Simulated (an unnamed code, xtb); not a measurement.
Homolysis of single bonds, series CF3-X. All species are isolated molecules in the gas phase. One relaxed conformer stands for each flexible species; it need not be the lowest. Strings in code marks are SMILES.

Quantity: homolytic bond dissociation enthalpy at 298 K (no spin–orbit term), in eV. Thermal and zero-point terms are GFN2-xTB rigid-rotor harmonic values (xtb).

A: C–C bond of `CC(F)(F)F`, giving `F[C](F)F` and `[CH3]`
B: C–Ge bond of `F[C](F)(F)[GeH3]`, giving `F[C](F)F` and `[GeH3]`
C: C–Cl bond of `FC(F)(F)Cl`, giving `F[C](F)F` and `[Cl]`
D: F–C bond of `FC(F)F`, giving `F[CH]F` and `[F]`
E: F–C bond of `FC(F)(F)[SeH]`, giving `F[C](F)[SeH]` (F–C–Se–H torsion 177°) and `[F]`
F: F–C bond of `FC(F)(F)F`, giving `F[C](F)F` and `[F]`

Put the candidates in order of homolytic bond dissociation enthalpy at 298 K (no spin–orbit term), lowest first, for frozen-core MP2/def2-TZVPP // B3LYP-D3(BJ)/def2-TZVP (unnamed code).

B (3.34 eV), C (3.87 eV), A (4.54 eV), E (5.49 eV), D (5.75 eV), F (5.86 eV)
